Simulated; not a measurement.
A run for the program: R-CCSD(T)/aug-cc-pVQZ on BF, 2S+1 = 1, a spin state set in the input, which need not be the lowest, a point of a bond scan (R = 1.268 Å).

Input:
```yaml
crystal:
  periodic: [false, false, false]
  atoms:
    - {symbol: B, position_ang: [0.00000000, 0.00000000, 0.00000000]}
    - {symbol: F, position_ang: [0.00000000, 0.00000000, 1.26814400]}
basis:
  gaussian:
    orbitals: aug-cc-pVQZ
    pivot_positions_ang: [[0.00000000, 0.00000000, 0.00000000], [0.00000000, 0.00000000, 1.26814400]]
magnetization: {spin_polarized: false}
correlation: {method: ccsd_t, electrons: outside_noble_gas}
output: {orbitals: {seedname: ./end}}
```

Output:

```
Functional definition: HF
[...]
integrals: 0.43 GiB planned
1137 factors; integrals over basis functions are off by at most 4.2e-4 eV
mean field: 0.40 GiB planned
mean field evaluation 1: about -3377.6949 eV, gradient 2.4e1 eV
mean field evaluation 2: about -3377.6950 eV, gradient 2.4e1 eV
mean field evaluation 4: about -3378.7179 eV, gradient 1.6e0 eV
mean field evaluation 8: about -3378.7312 eV, gradient 2.4e-5 eV
mean field evaluation 16: about -3378.7311 eV, gradient 5.6e-2 eV
mean field -3378.73120271 eV, -124.1660815133 hartree, gradient 6.7e-7 eV, S^2 0.000000; 0 other end points of the search recorded, 0 dependent functions left out
2 core orbitals not correlated
reference -3378.73120271 eV, -124.1660815133 hartree; 5, 5 occupied and 153, 153 virtual orbitals, 1137 factors
second order -9.63164562 eV of doubles, -0.00000000 eV of singles
coupled cluster: 0.90 GiB planned
cycle   1  -9.52666406 eV  change    1.0e-1 eV  update   8.0e-2
cycle   2  -9.79334038 eV  change   -2.7e-1 eV  update   3.1e-2
cycle   3  -9.89130754 eV  change   -9.8e-2 eV  update   1.8e-2
cycle   4  -9.87321704 eV  change    1.8e-2 eV  update   3.2e-3
cycle   5  -9.87382623 eV  change   -6.1e-4 eV  update   1.1e-3
cycle   6  -9.87443618 eV  change   -6.1e-4 eV  update   2.8e-4
cycle   7  -9.87426495 eV  change    1.7e-4 eV  update   1.0e-4
cycle   8  -9.87424875 eV  change    1.6e-5 eV  update   3.0e-5
cycle   9  -9.87426841 eV  change   -2.0e-5 eV  update   1.0e-5
cycle  10  -9.87426983 eV  change   -1.4e-6 eV  update   3.2e-6
perturbative correction -0.34601188 eV, -0.0127157020 hartree
Total energy: -3388.95148442 eV, -124.5416699386 hartree
```

The run converged.

Cost: around 14 core-seconds (rough).
